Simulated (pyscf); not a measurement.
PySCF, gas phase, ωB97X-D3(BJ)/def2-SVP geometries. Correlated levels are frozen-core, on RHF or UHF. ΔMP2 is the change of the MP2 total energy from the triple- to the quadruple-zeta basis.

SMILES: C[O][HfH]=[O]
```xyz
8

C     -0.8574    -0.0590    -1.8132
O     -1.1452     0.7639    -0.7150
Hf    -0.5817     2.3066     0.3114
O      0.9717     2.8588    -0.2946
H     -1.6270     0.0614    -2.5946
H      0.1265     0.1875    -2.2507
H     -0.8476    -1.1190    -1.5048
H     -1.8013     3.7096     0.0609
```
Charge 0, spin multiplicity 1.

Q: How much does it cost (ΔH, 298 K, CCSD(T)/def2-TZVPP + ΔMP2(QZVPP)) to split H₃C–O–HfH=O (SMILES C[O][HfH]=[O]) at its C–O bond into CH₃• + [O–HfH=O]•?

A: C–O to CH₃• + [O–HfH=O]•: 4.21 eV. The radicals are drawn with the spin at the cut bond; how far it spreads was not checked. [O–HfH=O]• lies 2.36 eV over its isomer [O=Hf–OH]•, and others may lie lower still (electronic energy, ωB97M-D3(BJ)). The CCSD(T) − MP2 part came from the unnamed code, without density fitting, on the same reference. The frozen core leaves the outer d or s,p core shells of the metals and heavy elements correlated in the MP2 and CC values, and def2-TZVPP describes them poorly, which can shift differences by a few kcal/mol. Open-shell species with a d-block atom are single-reference here; other states, and whether the spin sits on metal or ligand, were not checked. Elements past Kr carry the def2 core potentials, without spin-orbit coupling.
